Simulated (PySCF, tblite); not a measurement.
# C₂H₃N₃: protonation, NMR shifts, part 3 of 4

tblite 0.8.0 and PySCF 2.14.0. Atoms count from 0. Earlier steps stand in the parts before.

## 20. Single point (C2H4N3+, C1=N[NH+]=NC1): wB97X-D3(BJ)/def2-TZVP

Geometry: PBE0-D3(BJ)/def2-SVP.

Job settings and geometry (Å):

```
{"job": {"kind": "sp", "xc": "wB97X", "basis": "def2-TZVP", "d3": "d3bj", "grid": 2}, "charge": 1, "multiplicity": 1}
C     -0.770303    -0.705524    -0.020972
C     -0.642577     0.746708    -0.267451
N      0.604092     1.087129    -0.261332
N      1.249333    -0.100499    -0.019975
N      0.583401    -1.135876     0.127771
H     -1.351802    -0.989190     0.882631
H     -1.434302     1.480715    -0.439058
H      2.279173    -0.106199     0.036311
H     -1.251068    -1.284872    -0.838945
```

Output:

```text
coarse grid: 7840 points
cycle   1  E = -242.6031270657  dE =  1.537e+00  |g| = 6.541e-01  |ddm| = 2.322e+00
cycle   2  E = -242.6322475191  dE = -2.912e-02  |g| = 6.539e-01  |ddm| = 7.458e-01
cycle   3  E = -242.7052138698  dE = -7.297e-02  |g| = 8.980e-02  |ddm| = 2.929e-01
cycle   4  E = -242.7065159812  dE = -1.302e-03  |g| = 4.941e-02  |ddm| = 7.920e-02
cycle   5  E = -242.7069791406  dE = -4.632e-04  |g| = 1.447e-02  |ddm| = 3.854e-02
cycle   6  E = -242.7070333514  dE = -5.421e-05  |g| = 5.098e-03  |ddm| = 1.299e-02
cycle   7  E = -242.7070442761  dE = -1.092e-05  |g| = 1.586e-03  |ddm| = 7.173e-03
cycle   8  E = -242.7070457891  dE = -1.513e-06  |g| = 7.642e-04  |ddm| = 2.863e-03
final grid: 76880 points
cycle   9  E = -242.6894925447  dE = -3.559e-05  |g| = 2.147e-03  |ddm| = 3.463e-02
cycle  10  E = -242.6894931459  dE = -6.012e-07  |g| = 1.659e-03  |ddm| = 2.899e-03
cycle  11  E = -242.6894936335  dE = -4.876e-07  |g| = 4.793e-04  |ddm| = 9.712e-04
cycle  12  E = -242.6894936852  dE = -5.171e-08  |g| = 2.411e-04  |ddm| = 3.765e-04
cycle  13  E = -242.6894936976  dE = -1.238e-08  |g| = 4.640e-05  |ddm| = 1.604e-04
cycle  14  E = -242.6894936985  dE = -9.207e-10  |g| = 3.208e-05  |ddm| = 5.562e-05
converged SCF energy = -242.6894936985
```

It took 7.6 s on 1 thread of Arm Neoverse V2, shared host; peak memory 0.62 GiB.

## 21. Single point (C2H4N3+, C1=N[NH+]=NC1): wB97X-D3(BJ)/def2-TZVP in water

Geometry: PBE0-D3(BJ)/def2-SVP.

Settings changed since step 20:

```diff
@@ -1,2 +1,2 @@
-{"job": {"kind": "sp", "xc": "wB97X", "basis": "def2-TZVP", "d3": "d3bj", "grid": 2}, "charge": 1, "multiplicity": 1}
+{"job": {"kind": "sp", "xc": "wB97X", "basis": "def2-TZVP", "d3": "d3bj", "grid": 2, "solvent": "water"}, "charge": 1, "multiplicity": 1}
 C     -0.770303    -0.705524    -0.020972
```

Output:

```text
final grid: 76880 points
cycle   1  E = -242.7975366346  dE = -1.086e-03  |g| = 2.577e-02  |ddm| = 2.204e-01
cycle   2  E = -242.7976089678  dE = -7.233e-05  |g| = 2.471e-02  |ddm| = 6.724e-02
cycle   3  E = -242.7977228567  dE = -1.139e-04  |g| = 3.327e-03  |ddm| = 1.481e-02
cycle   4  E = -242.7977285148  dE = -5.658e-06  |g| = 1.222e-03  |ddm| = 1.684e-02
cycle   5  E = -242.7977290004  dE = -4.856e-07  |g| = 5.912e-04  |ddm| = 3.198e-03
cycle   6  E = -242.7977290865  dE = -8.608e-08  |g| = 2.002e-04  |ddm| = 7.418e-04
cycle   7  E = -242.7977291021  dE = -1.554e-08  |g| = 6.999e-05  |ddm| = 3.330e-04
cycle   8  E = -242.7977291050  dE = -2.940e-09  |g| = 1.894e-05  |ddm| = 1.363e-04
converged SCF energy = -242.7977291050
```

Run time: 7.4 s. Hardware: 1 thread of Arm Neoverse V2, shared host; peak memory 0.68 GiB.

## 22. Single point (C₂H₄N₃+, C1=N[NH+]=NC1): wB97X-D3(BJ)/def2-TZVP in 1,4-dioxane

Geometry: PBE0-D3(BJ)/def2-SVP.

Settings changed since step 21:

```diff
@@ -1,2 +1,2 @@
-{"job": {"kind": "sp", "xc": "wB97X", "basis": "def2-TZVP", "d3": "d3bj", "grid": 2, "solvent": "water"}, "charge": 1, "multiplicity": 1}
+{"job": {"kind": "sp", "xc": "wB97X", "basis": "def2-TZVP", "d3": "d3bj", "grid": 2, "solvent": "1,4-dioxane"}, "charge": 1, "multiplicity": 1}
 C     -0.770303    -0.705524    -0.020972
```

Output:

```text
final grid: 76880 points
cycle   1  E = -242.7483563500  dE = -2.259e-04  |g| = 1.207e-02  |ddm| = 1.057e-01
cycle   2  E = -242.7483660608  dE = -9.711e-06  |g| = 1.210e-02  |ddm| = 2.796e-02
cycle   3  E = -242.7483932565  dE = -2.720e-05  |g| = 1.246e-03  |ddm| = 6.759e-03
cycle   4  E = -242.7483939983  dE = -7.418e-07  |g| = 4.247e-04  |ddm| = 5.916e-03
cycle   5  E = -242.7483940707  dE = -7.245e-08  |g| = 1.843e-04  |ddm| = 1.250e-03
cycle   6  E = -242.7483940806  dE = -9.895e-09  |g| = 6.775e-05  |ddm| = 2.788e-04
converged SCF energy = -242.7483940806
```

Run time: 6.1 s. Hardware: 1 thread of Arm Neoverse V2, shared host; peak memory 0.68 GiB.

## 23. Optimising the geometry with GFN2-xTB

This step treats C2H4N3+, `C1=N[NH2+]N=C1`.

Job settings and geometry (Å):

```
{"job": {"kind": "relax", "xc": "GFN2-xTB", "basis": "xTB"}, "charge": 1, "multiplicity": 1}
C     -0.751300    -0.598300     0.253300
C     -0.674800     0.742500    -0.222500
N      0.639100     0.998400    -0.394000
N      1.218200    -0.099100    -0.087700
N      0.453700    -1.107400     0.342600
H     -1.653200    -1.181200     0.520200
H     -1.434500     1.483200    -0.400300
H      2.239900    -0.200400    -0.111200
H      1.162800     0.216700     0.913200
```

Output:

```text
step      E/eV     max force
  0    -393.71538    6.136
  1    -394.37151    2.911
  2    -394.65439    2.293
  3    -394.81753    1.706
  4    -394.96965    1.412
  5    -395.06367    1.223
  6    -395.15565    1.011
  7    -395.23577    1.199
  8    -395.36124    1.045
  9    -395.45666    0.532
 10    -395.49795    0.462
 11    -395.51359    0.421
 12    -395.52803    0.335
 13    -395.53798    0.244
 14    -395.54284    0.162
 15    -395.54370    0.091
 16    -395.54393    0.068
 17    -395.54407    0.035
 18    -395.54414    0.023
 19    -395.54420    0.019
 20    -395.54423    0.016
 21    -395.54425    0.012
 22    -395.54427    0.012
 23    -395.54429    0.012
 24    -395.54429    0.005
```

Step by step:

| step | energy from step 0 (eV) | largest force (eV/Å) |
| --- | --- | --- |
| 0 | 0.0000 | 6.1361 |
| 1 | -0.6561 | 2.9110 |
| 2 | -0.9390 | 2.2928 |
| 3 | -1.1021 | 1.7063 |
| 4 | -1.2543 | 1.4122 |
| 5 | -1.3483 | 1.2233 |
| 6 | -1.4403 | 1.0111 |
| 7 | -1.5204 | 1.1988 |
| 8 | -1.6459 | 1.0454 |
| 9 | -1.7413 | 0.5319 |
| 10 | -1.7826 | 0.4622 |
| 11 | -1.7982 | 0.4213 |
| 12 | -1.8127 | 0.3348 |
| 13 | -1.8226 | 0.2435 |
| 14 | -1.8275 | 0.1618 |
| 15 | -1.8283 | 0.0908 |
| 16 | -1.8286 | 0.0679 |
| 17 | -1.8287 | 0.0355 |
| 18 | -1.8288 | 0.0225 |
| 19 | -1.8288 | 0.0192 |
| 20 | -1.8289 | 0.0157 |
| 21 | -1.8289 | 0.0120 |
| 22 | -1.8289 | 0.0123 |
| 23 | -1.8289 | 0.0115 |
| 24 | -1.8289 | 0.0054 |

Close pairs (by a distance rule), those that changed most:

| bond | before (Å) | after (Å) | change (Å) |
| --- | --- | --- | --- |
| N2–N3 | 1.278 | 1.417 | +0.139 |
| N3–N4 | 1.337 | 1.417 | +0.081 |
| C1–N2 | 1.350 | 1.273 | -0.077 |
| C0–C1 | 1.425 | 1.473 | +0.048 |
| C0–N4 | 1.311 | 1.273 | -0.038 |
| C0–H5 | 1.107 | 1.074 | -0.032 |
| N3–H7 | 1.027 | 1.040 | +0.013 |
| N3–H8 | 1.051 | 1.040 | -0.011 |

The end geometry stands in the next job.

## 24. Infrared spectrum with GFN2-xTB

Job settings and geometry (Å):

```
{"job": {"kind": "ir", "xc": "GFN2-xTB", "basis": "xTB"}, "charge": 1, "multiplicity": 1}
C     -0.809023    -0.636720     0.210125
C     -0.698694     0.751754    -0.268690
N      0.523295     1.106627    -0.244385
N      1.251047    -0.008452     0.241171
N      0.350276    -1.070101     0.506754
H     -1.695628    -1.234898     0.313201
H     -1.486183     1.404776    -0.597228
H      1.977063    -0.302290    -0.443301
H      1.787613     0.243690     1.095928
```

Output:

```text
mode    cm-1     km/mol
  1     429.8    126.96
  2     562.5      0.00
  3     776.1     31.67
  4     787.4     22.40
  5     843.3     44.83
  6     900.7      0.00
  7     904.5    110.17
  8     925.3     10.13
  9     933.8      5.36
 10     963.7      4.95
 11     993.7      0.00
 12    1078.7      3.76
 13    1150.3     65.49
 14    1187.3      6.41
 15    1373.5    156.14
 16    1550.1      3.87
 17    1647.3     17.64
 18    3048.1    152.71
 19    3089.5    182.90
 20    3147.1     36.26
 21    3156.9     42.93
ZPE 176.148  H(298)-E 188.851  G(298)-E 108.499 kJ/mol  S 269.50 J/(mol K)
```

Which atoms move in the most intense modes:

| cm⁻¹ | km/mol | atoms |
| --- | --- | --- |
| 430 | 127.0 | H7 23 %, H8 23 %, N4 18 %, N2 18 % |
| 843 | 44.8 | N2 37 %, N4 37 % |
| 904 | 110.2 | C1 23 %, C0 23 %, N4 19 %, N2 19 % |
| 1150 | 65.5 | H8 40 %, H7 40 %, N3 10 % |
| 1374 | 156.1 | H8 47 %, H7 47 % |
| 3048 | 152.7 | H8 47 %, H7 45 % |
| 3090 | 182.9 | H7 48 %, H8 47 % |
| 3157 | 42.9 | H5 46 %, H6 45 % |

## 25. Geometry optimisation at PBE0-D3(BJ)/def2-SVP

This step treats C₂H₄N₃+, `C1=N[NH2+]N=C1`.

Settings changed since step 24:

```diff
@@ -1,2 +1,2 @@
-{"job": {"kind": "ir", "xc": "GFN2-xTB", "basis": "xTB"}, "charge": 1, "multiplicity": 1}
+{"job": {"xc": "PBE0", "basis": "def2-SVP", "d3": "d3bj", "grid": 1, "kind": "geom"}, "charge": 1, "multiplicity": 1}
 C     -0.809023    -0.636720     0.210125
```

Output:

```text
step   0  E = -242.06054549  max force = 0.026898
step   1  E = -242.05684697  max force = 0.026078
step   2  E = -242.06228134  max force = 0.005720
step   3  E = -242.06340480  max force = 0.002976
step   4  E = -242.06341847  max force = 0.000748
step   5  E = -242.06341912  max force = 0.000056
optimisation converged
```

Run time: 15 s. Hardware: 1 thread of Arm Neoverse V2, shared host.

Step by step: (the energy doesn't fall at every step)

| step | energy from step 0 (eV) | largest force component (eV/Å) |
| --- | --- | --- |
| 0 | 0.0000 | 1.3832 |
| 1 | 0.1006 | 1.3410 |
| 2 | -0.0472 | 0.2941 |
| 3 | -0.0778 | 0.1530 |
| 4 | -0.0782 | 0.0385 |
| 5 | -0.0782 | 0.0029 |

Distances of close pairs at the start and the end, largest changes first:

| bond | before (Å) | after (Å) | change (Å) |
| --- | --- | --- | --- |
| C0–H5 | 1.074 | 1.093 | +0.019 |
| C1–H6 | 1.074 | 1.093 | +0.019 |
| N3–N4 | 1.417 | 1.429 | +0.012 |
| N2–N3 | 1.417 | 1.429 | +0.012 |
| C1–N2 | 1.273 | 1.279 | +0.007 |
| C0–N4 | 1.273 | 1.279 | +0.007 |
| C0–C1 | 1.473 | 1.477 | +0.005 |
| N3–H8 | 1.040 | 1.038 | -0.002 |

The next job starts from the end point, and lists it.

| at the end point | value |
| --- | --- |
| point group (found at 0.08 Å tolerance) | C2v |
| rotational constants (GHz, main isotopes) | 9.661, 8.729, 4.704 |

## 26. Harmonic vibrations (C2H4N3+, C1=N[NH2+]N=C1): PBE0-D3(BJ)/def2-SVP

Job settings and geometry (Å):

```
{"job": {"xc": "PBE0", "basis": "def2-SVP", "d3": "d3bj", "grid": 2, "kind": "hessian"}, "charge": 1, "multiplicity": 1}
C     -0.416191    -0.872395    -0.363514
C     -0.308811     0.518900    -0.849051
N      0.399893     1.219051    -0.046238
N      0.763585     0.288293     0.975446
N      0.227535    -1.014245     0.733045
H     -0.950593    -1.708383    -0.823143
H     -0.744900     0.954089    -1.752445
H      1.798262     0.231551     1.041749
H      0.430789     0.635116     1.895831
```

Output:

```text
coarse grid: 7840 points
cycle   1  E = -241.9804554087  dE =  1.193e+00  |g| = 5.086e-01  |ddm| = 3.276e+00
cycle   2  E = -241.9429161038  dE =  3.754e-02  |g| = 6.970e-01  |ddm| = 1.044e+00
cycle   3  E = -242.0400657242  dE = -9.715e-02  |g| = 6.853e-02  |ddm| = 5.510e-01
cycle   4  E = -242.0405507755  dE = -4.851e-04  |g| = 4.940e-02  |ddm| = 9.141e-02
cycle   5  E = -242.0410981053  dE = -5.473e-04  |g| = 1.437e-02  |ddm| = 4.623e-02
cycle   6  E = -242.0411432814  dE = -4.518e-05  |g| = 2.010e-03  |ddm| = 1.176e-02
cycle   7  E = -242.0411442834  dE = -1.002e-06  |g| = 2.583e-04  |ddm| = 2.480e-03
final grid: 76880 points
cycle   8  E = -242.0634204589  dE = -1.890e-05  |g| = 5.307e-03  |ddm| = 1.475e-02
cycle   9  E = -242.0634175396  dE =  2.919e-06  |g| = 6.557e-03  |ddm| = 9.450e-03
cycle  10  E = -242.0634265808  dE = -9.041e-06  |g| = 1.503e-03  |ddm| = 5.628e-03
cycle  11  E = -242.0634271490  dE = -5.682e-07  |g| = 2.767e-04  |ddm| = 1.442e-03
cycle  12  E = -242.0634271631  dE = -1.405e-08  |g| = 9.128e-05  |ddm| = 2.387e-04
cycle  13  E = -242.0634271647  dE = -1.670e-09  |g| = 2.062e-05  |ddm| = 7.906e-05
cycle  14  E = -242.0634271648  dE = -7.719e-11  |g| = 7.946e-06  |ddm| = 2.013e-05
converged SCF energy = -242.0634271648

mode    cm-1
  1     427.4
  2     581.6
  3     850.7
  4     856.9
  5     857.5
  6     941.9
  7     977.8
  8    1004.9
  9    1015.0
 10    1041.2
 11    1228.1
 12    1234.3
 13    1305.9
 14    1318.2
 15    1541.1
 16    1644.4
 17    1733.8
 18    3260.1
 19    3266.8
 20    3358.4
 21    3405.6
ZPE 190.515  H(298)-E 202.778  G(298)-E 122.951 kJ/mol  S 267.74 J/(mol K)
```

Wall time 91 s (1 thread of Arm Neoverse V2, shared host); peak memory 1.3 GiB.

Zero-point energy 190.51 kJ/mol (xTB gave 176.15).

## 27. Single point (C₂H₄N₃+, C1=N[NH2+]N=C1): wB97X-D3(BJ)/def2-TZVP

Geometry: PBE0-D3(BJ)/def2-SVP.

Settings changed since step 26:

```diff
@@ -1,2 +1,2 @@
-{"job": {"xc": "PBE0", "basis": "def2-SVP", "d3": "d3bj", "grid": 2, "kind": "hessian"}, "charge": 1, "multiplicity": 1}
+{"job": {"kind": "sp", "xc": "wB97X", "basis": "def2-TZVP", "d3": "d3bj", "grid": 2}, "charge": 1, "multiplicity": 1}
 C     -0.416191    -0.872395    -0.363514
```

Output:

```text
coarse grid: 7840 points
cycle   1  E = -242.6073261117  dE =  1.411e+00  |g| = 6.442e-01  |ddm| = 2.306e+00
cycle   2  E = -242.6421456579  dE = -3.482e-02  |g| = 6.199e-01  |ddm| = 7.295e-01
cycle   3  E = -242.7089266525  dE = -6.678e-02  |g| = 6.050e-02  |ddm| = 2.786e-01
cycle   4  E = -242.7096825375  dE = -7.559e-04  |g| = 2.350e-02  |ddm| = 7.196e-02
cycle   5  E = -242.7098245152  dE = -1.420e-04  |g| = 4.436e-03  |ddm| = 2.588e-02
cycle   6  E = -242.7098354330  dE = -1.092e-05  |g| = 1.060e-03  |ddm| = 1.028e-02
cycle   7  E = -242.7098363113  dE = -8.783e-07  |g| = 6.449e-04  |ddm| = 2.839e-03
final grid: 76880 points
cycle   8  E = -242.6910498313  dE = -3.766e-05  |g| = 2.318e-03  |ddm| = 2.816e-02
cycle   9  E = -242.6910507072  dE = -8.759e-07  |g| = 1.436e-03  |ddm| = 2.589e-03
cycle  10  E = -242.6910510750  dE = -3.677e-07  |g| = 4.348e-04  |ddm| = 8.499e-04
cycle  11  E = -242.6910511172  dE = -4.229e-08  |g| = 1.277e-04  |ddm| = 2.989e-04
cycle  12  E = -242.6910511218  dE = -4.572e-09  |g| = 2.912e-05  |ddm| = 1.210e-04
converged SCF energy = -242.6910511218
```

Run time: 6.9 s. Hardware: 1 thread of Arm Neoverse V2, shared host; peak memory 0.61 GiB.

## 28. Single point (C₂H₄N₃+, C1=N[NH2+]N=C1): wB97X-D3(BJ)/def2-TZVP in water

Geometry: PBE0-D3(BJ)/def2-SVP.

Settings changed since step 27:

```diff
@@ -1,2 +1,2 @@
-{"job": {"kind": "sp", "xc": "wB97X", "basis": "def2-TZVP", "d3": "d3bj", "grid": 2}, "charge": 1, "multiplicity": 1}
+{"job": {"kind": "sp", "xc": "wB97X", "basis": "def2-TZVP", "d3": "d3bj", "grid": 2, "solvent": "water"}, "charge": 1, "multiplicity": 1}
 C     -0.416191    -0.872395    -0.363514
```

Output:

```text
final grid: 76880 points
cycle   1  E = -242.8042624197  dE = -1.670e-03  |g| = 2.496e-02  |ddm| = 2.241e-01
cycle   2  E = -242.8043760918  dE = -1.137e-04  |g| = 2.196e-02  |ddm| = 7.018e-02
cycle   3  E = -242.8044633083  dE = -8.722e-05  |g| = 3.430e-03  |ddm| = 1.474e-02
cycle   4  E = -242.8044691758  dE = -5.867e-06  |g| = 1.013e-03  |ddm| = 1.721e-02
cycle   5  E = -242.8044694590  dE = -2.832e-07  |g| = 5.282e-04  |ddm| = 3.208e-03
cycle   6  E = -242.8044695214  dE = -6.247e-08  |g| = 6.756e-05  |ddm| = 7.175e-04
cycle   7  E = -242.8044695239  dE = -2.461e-09  |g| = 1.628e-05  |ddm| = 2.965e-04
converged SCF energy = -242.8044695239
```

Run time: 7.2 s. Hardware: 1 thread of Arm Neoverse V2, shared host; peak memory 0.67 GiB.

## 29. Single point (C₂H₄N₃+, C1=N[NH2+]N=C1): wB97X-D3(BJ)/def2-TZVP in 1,4-dioxane

Geometry: PBE0-D3(BJ)/def2-SVP.

Settings changed since step 28:

```diff
@@ -1,2 +1,2 @@
-{"job": {"kind": "sp", "xc": "wB97X", "basis": "def2-TZVP", "d3": "d3bj", "grid": 2, "solvent": "water"}, "charge": 1, "multiplicity": 1}
+{"job": {"kind": "sp", "xc": "wB97X", "basis": "def2-TZVP", "d3": "d3bj", "grid": 2, "solvent": "1,4-dioxane"}, "charge": 1, "multiplicity": 1}
 C     -0.416191    -0.872395    -0.363514
```

Output:

```text
final grid: 76880 points
cycle   1  E = -242.7521728000  dE = -3.502e-04  |g| = 1.150e-02  |ddm| = 1.086e-01
cycle   2  E = -242.7521907963  dE = -1.800e-05  |g| = 1.054e-02  |ddm| = 3.021e-02
cycle   3  E = -242.7522106104  dE = -1.981e-05  |g| = 1.293e-03  |ddm| = 6.412e-03
cycle   4  E = -242.7522113798  dE = -7.694e-07  |g| = 3.973e-04  |ddm| = 6.325e-03
cycle   5  E = -242.7522114264  dE = -4.658e-08  |g| = 2.416e-04  |ddm| = 1.545e-03
cycle   6  E = -242.7522114394  dE = -1.300e-08  |g| = 3.104e-05  |ddm| = 3.033e-04
cycle   7  E = -242.7522114399  dE = -5.341e-10  |g| = 6.097e-06  |ddm| = 1.387e-04
converged SCF energy = -242.7522114399
```

It took 7.3 s on 1 thread of Arm Neoverse V2, shared host; peak memory 0.7 GiB.

[end of part 3 of 4]
